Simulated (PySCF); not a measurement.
An unknown is described by computed data only.

Formula: C5H4O2.

| Item | Value |
| --- | --- |
| 1H NMR | chemical shifts (computed TMS as zero) by class: 7.74 (2 H), 6.43 (2 H) ppm [GIAO PBE0/pcSseg-1] |
| Couplings | largest of the computed one-bond spin–spin couplings (means over like bonds): 13C–1H +199.9 (×2), 13C–1H +175.9 (×2), 13C–13C +74.0 (×2), 13C–13C +56.2 (×2), 17O–13C +30.7, 17O–13C +27.8 (×2) Hz [B3LYP/pcJ-1, spin–dipole term left out] |
| Dipole | 3.92 D [PBE0/pcSseg-1] |
| Rotational structure | rotational constants A, B, C: 5.973, 2.726, 1.872 GHz [GFN2-xTB] |
| 13C NMR | chemical shifts (computed TMS as zero) by class: 176.8 (1 C), 159.8 (2 C), 127.7 (2 C) ppm [GIAO PBE0/pcSseg-1] |
| NMR, other nuclei | isotropic shieldings of nuclei other than C and H, by class: -219 (1 O), 107 (1 O) ppm [GIAO PBE0/pcSseg-1] |

The electronic properties come from PySCF, for the isolated species, density fitting. Levels stand in brackets. Isolated species at its GFN2-xTB geometry, gas phase. NMR values are class means; diastereotopic atoms form classes of their own.

Problem. Propose a structure and show how it fits.

Solution. Numbering: `[O:1]=[c:2]1[cH:3][cH:4][o:5][cH:6][cH:7]1`. Its formula, C5H4O2, gives 4 degrees of unsaturation: 1 ring and 3 π bonds in the structure found (Kekulé form). 5 carbons fall into 3 classes; from least to most shielded: ring carbonyl carbon [C2] (176.8 ppm), unsaturated ring CH carbon [C4/C6] (159.8 ppm, 2 C), unsaturated ring CH carbon [C3/C7] (127.7 ppm, 2 C). Hydrogen classes from least to most shielded: 2 H on 2 unsaturated ring CH carbons, C4/C6 (7.74 ppm), 2 H on 2 unsaturated ring CH carbons, C3/C7 (6.43 ppm). The other shieldings belong to: -219 ppm, carbonyl oxygen [O1]; 107 ppm, ring oxygen [O5]. The couplings run between: +199.9 Hz, unsaturated ring CH carbon [C4] and its hydrogen (with 1 like pair); +175.9 Hz, unsaturated ring CH carbon [C3] and its hydrogen (with 1 like pair); +74.0 Hz, unsaturated ring CH carbon [C3] and unsaturated ring CH carbon [C4] (with 1 like pair); +56.2 Hz, ring carbonyl carbon [C2] and unsaturated ring CH carbon [C3] (with 1 like pair); +30.7 Hz, carbonyl oxygen [O1] and ring carbonyl carbon [C2]; +27.8 Hz, ring oxygen [O5] and unsaturated ring CH carbon [C4] (with 1 like pair). The optimised geometry has point group C2v and is an asymmetric top. Structure: pyranone, `O=C1C=COC=C1`. Computed isomers that give other values at the same levels: `O=Cc1ccoc1` (rotational constant A: 8.313 GHz; this holds for the one conformer computed); `O=Cc1ccco1` (13C chemical shifts (computed TMS as zero) by class: 182.3 (1 C), 160.3 (1 C), 152.6 (1 C), 124.6 (1 C), 119.8 (1 C) ppm); `C=C1C=C1OC=O` (13C chemical shifts (computed TMS as zero) by class: 161.5 (1 C), 152.5 (1 C), 122.2 (1 C), 115.6 (1 C), 62.6 (1 C) ppm). The assignments are read from this structure; whether some other isomer fits the data as well wasn't checked.

Timing: 5 timed runs behind this (inputs of 11 atoms) needed 13 to 46 s of wall time each (median 15 s), on one thread (processor not recorded). For example: PBE0/pcSseg-1 NMR shielding (3 runs), 13 to 15 s each; B3LYP/pcJ-1 indirect spin-spin coupling, 46 s. This isn't a like-for-like benchmark.
